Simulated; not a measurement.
The input, for the program:

```yaml
crystal:
  periodic: [false, false, false]
  atoms:
    - {symbol: Si, position_ang: [0.003174, 0.005038, 0.586755]}
    - {symbol: B, position_ang: [0.002341, -0.003795, -1.434997]}
    - {symbol: H, position_ang: [0.050305, 1.392579, 1.169236]}
    - {symbol: H, position_ang: [1.149687, -0.758321, 1.041083]}
    - {symbol: H, position_ang: [-1.297015, -0.742142, 0.989593]}
    - {symbol: H, position_ang: [-0.031146, 0.993535, -2.120000]}
    - {symbol: H, position_ang: [0.014610, -0.985331, -2.037849]}
basis:
  gaussian: {orbitals: 6-31G}
magnetization: {spin_polarized: true, initial_magnetization: 0}
correlation: {method: bccd, electrons: outside_noble_gas}
scf: {lower_state_search: light}
```

```sh
$ dft run in.yaml --threads 1 --pin off --events-out ev --progress --plain --max-ram 2393MiB
```

The program prints:

```
426 factors; integrals over basis functions are off by at most 2.6e-4 eV
mean field evaluation 1: about -8609.1241 eV, gradient 7.6e0 eV
mean field evaluation 2: about -8609.1220 eV, gradient 7.6e0 eV
mean field evaluation 4: about -8609.7692 eV, gradient 2.1e-1 eV
mean field evaluation 8: about -8609.7698 eV, gradient 1.7e-6 eV
mean field evaluation 16: about -8609.7697 eV, gradient 7.2e-2 eV
mean field -8609.76980592 eV, -316.4032044559 hartree, gradient 1.8e-6 eV, S^2 0.000000; 1 other end points of the search recorded, 0 dependent functions left out
6 core orbitals not correlated: weight in the atoms' cores, before any rotation towards them, 1.000 or more for the frozen orbitals, at most 0.000 for the correlated occupied ones
reference -8609.76980592 eV, -316.4032044559 hartree; 6, 6 occupied and 20, 20 virtual orbitals, 426 factors
second order -2.92385921 eV of doubles, -0.00000000 eV of singles
cycle   1  -3.56700159 eV  change   -6.4e-1 eV  update   6.3e-2
cycle   2  -3.83505532 eV  change   -2.7e-1 eV  update   2.4e-2
cycle   3  -3.84675971 eV  change   -1.2e-2 eV  update   5.8e-3
cycle   4  -3.84566994 eV  change    1.1e-3 eV  update   1.9e-3
cycle   5  -3.84529530 eV  change    3.7e-4 eV  update   7.8e-4
cycle   6  -3.84512400 eV  change    1.7e-4 eV  update   1.8e-4
cycle   7  -3.84511531 eV  change    8.7e-6 eV  update   6.3e-5
cycle   8  -3.84513199 eV  change   -1.7e-5 eV  update   1.7e-5
cycle   9  -3.84512187 eV  change    1.0e-5 eV  update   4.5e-6
Total energy: -8613.61492779 eV, -316.5445100784 hartree
```

Ran on 1 thread of Arm Neoverse V1, shared host: 0.51 s wall, 0.19 GiB peak host memory.
